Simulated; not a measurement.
We consider MgSiN2 (Pna2₁, No. 33), described by r²SCAN (PAW).

Numerical settings: plane-wave cutoff 560 eV, 6×6×8 k mesh (along the axes of the cell as run), Fermi–Dirac smearing 0.01 eV, scalar-relativistic PAW data made under PBE.

Cell (relaxed at this level):

```cif
data_Mg4N8Si4
_chemical_formula_sum 'Si4 Mg4 N8'
_space_group_name_H-M_alt 'Pna21'
_space_group_IT_number 33
_space_group_name_Hall 'P 2c -2n'
_cell_length_a 5.27178
_cell_length_b 6.45297
_cell_length_c 4.98504
_cell_angle_alpha 90.000
_cell_angle_beta 90.000
_cell_angle_gamma 90.000
loop_
_space_group_symop_operation_xyz
  'x, y, z'
  '-x, -y, z+1/2'
  '-x+1/2, y+1/2, z+1/2'
  'x+1/2, -y+1/2, z'
loop_
_atom_site_label
_atom_site_type_symbol
_atom_site_symmetry_multiplicity
_atom_site_Wyckoff_symbol
_atom_site_fract_x
_atom_site_fract_y
_atom_site_fract_z
_atom_site_occupancy
Si1 Si 4 a 0.07011 0.12545 0.99970 1
Mg1 Mg 4 a 0.41537 0.12280 0.48735 1
N1 N 4 a 0.10941 0.65569 0.41022 1
N2 N 4 a 0.04842 0.09529 0.34673 1
```

### Question
What does this level give for the band gap?

### Answer

- band gap = 4.76 eV (on the SCF k mesh)

Computed values are for the static lattice.
